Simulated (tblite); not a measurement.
Run record: nudged-elastic-band run, `CC[C@H](C)[S-]`.

Computed with GFN2-xTB (tblite), gas phase: nudged elastic band of 9 images (0 to 8), spring 0.2 eV/Å², climbing image at the end, force threshold 0.05 eV/Å. No saddle search or frequency run followed, so the top image need not be a first-order saddle, and its height can exceed the method's true barrier by a kcal/mol or more. A driver script takes a list of jobs; this job's settings line and coordinates (Å) are shown. «atoms» counts from 0 and names the dihedral (C1–C2–C3–S5 when counted from 1); «turn» is the rotation in degrees that makes the guess of the end point.

Command:
```bash
OMP_NUM_THREADS=1 python probes_run.py task.json out
```

Input:
```
{"job": {"kind": "neb", "xc": "GFN2-xTB", "basis": "xTB", "atoms": [0, 1, 2, 4], "turn": 120}, "charge": -1, "multiplicity": 1}
C      1.394955    -0.676795    -0.663887
C      0.501096     0.561478    -0.644511
C     -0.384486     0.691384     0.597070
C     -1.399542    -0.445119     0.696529
S     -1.234821     2.294186     0.563452
H      2.067294    -0.650344    -1.523104
H      0.801088    -1.587363    -0.725656
H      1.998857    -0.723060     0.242200
H      1.127118     1.456542    -0.698683
H     -0.144862     0.564377    -1.527462
H      0.258886     0.670072     1.493966
H     -0.917613    -1.420167     0.823101
H     -2.054772    -0.269171     1.548414
H     -2.013877    -0.466491    -0.203596
```

Problem. Estimate the output.

Solution. 
```
image   E - E0 / eV
  0       0.0000
  1       0.0213
  2       0.0841
  3       0.1615
  4       0.2000
  5       0.1725
  6       0.1038
  7       0.0438
  8       0.0211
```

Problem. Read off the barriers.

Solution. The highest image is 4: 0.200 eV (4.61 kcal/mol) above the start and 0.179 eV (4.13 kcal/mol) above the end. The band met its force threshold.

Problem. Which dihedral does each image have?

Solution. 0: 173°, 1: -172°, 2: -157°, 3: -140°, 4: -122°, 5: -105°, 6: -88°, 7: -72°, 8: -59°.

Problem. Give the geometry of the highest image and of the end point.

Solution. 
Image 4:
```
atom  x, y, z in Å
C1      1.090   -0.739   -0.915
C2      0.706    0.668   -0.466
C3     -0.492    0.803    0.511
C4     -1.127   -0.518    0.942
S5     -1.769    1.878   -0.206
H6      1.962   -0.690   -1.571
H7      0.278   -1.203   -1.470
H8      1.341   -1.377   -0.068
H9      1.590    1.134   -0.013
H10     0.460    1.253   -1.357
H11    -0.130    1.303    1.425
H12    -0.427   -1.158    1.490
H13    -1.970   -0.296    1.596
H14    -1.512   -1.059    0.080
```

Image 8:
```
atom  x, y, z in Å
C1      0.904   -0.603   -1.213
C2      0.837    0.560   -0.233
C3     -0.567    0.747    0.361
C4     -0.974   -0.441    1.231
S5     -1.795    1.046   -0.938
H6      1.822   -0.572   -1.802
H7      0.045   -0.519   -1.879
H8      0.858   -1.560   -0.696
H9      1.569    0.422    0.578
H10     1.095    1.480   -0.766
H11    -0.536    1.646    1.002
H12    -0.221   -0.653    1.999
H13    -1.924   -0.227    1.720
H14    -1.111   -1.326    0.613
```

Problem. How long does this job take on one thread of an Arm Neoverse N1, no GPU, on a shared host? And the peak memory of the process?

Solution. About 4.1 s, with 0.18 GiB resident at the peak, the Python interpreter and its libraries included.
